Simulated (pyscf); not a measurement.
PySCF, gas phase, ωB97X-D3(BJ)/def2-SVP geometries.

Problem. Estimate the classical barrier height and the reaction energy of O=Cr(=O)(OH)–SH + H₂O → O=Cr(=O)(OH)–OH + H₂S at r²SCAN/def2-TZVP. The step runs on the singlet surface, breaks Cr–S, H–O and forms Cr–O, H–S; take the separated reactants as zero.

Solution. ΔE‡ = 16.3 kcal/mol, ΔE = +1.2 kcal/mol. ωB97M-D3(BJ)/def2-TZVP gives 22.3 kcal/mol and +2.2 kcal/mol. Zero-point energy shifts the barrier by -0.7 kcal/mol. It is a four-centre exchange, with an imaginary mode of 1102i cm⁻¹. On the product side the descent ends in a complex, 7.0 kcal/mol under the separated species and 24.5 kcal/mol under the saddle at ωB97X-D3(BJ)/def2-TZVP. One saddle was located; it need not be the lowest between these sides.
